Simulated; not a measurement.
The input, for the program:

```yaml
crystal:
  periodic: [false, false, false]
  atoms:
    - {symbol: Ti, position_ang: [0.000000, 0.000000, -0.692340]}
    - {symbol: N, position_ang: [0.000000, 0.589763, 1.183014]}
    - {symbol: N, position_ang: [0.000000, -0.589763, 1.183014]}
basis:
  gaussian: {orbitals: STO-3G}
correlation: {method: sc_nevpt2, electrons: valence, active_space: {window: {electrons: 2, orbitals: 2}, places: [1, 2]}}
```

```sh
$ dft run in.yaml --threads 1 --pin off --events-out ev --progress --plain --max-ram 2393MiB
```

Q: One thing in this input was set wrong on purpose, beside settings that are merely unusual. What is the gravest fault, and what does the program do?

A: Two definitions of the active space. How the run ends: refused.
```
Error: invalid value for `correlation.active_space`: name one of window, places and ras
```

The run behind this (3 atoms in its input) lasted 0.03 s of wall time on one thread of Arm Neoverse V1. The host was shared with other jobs. The program was a development build.
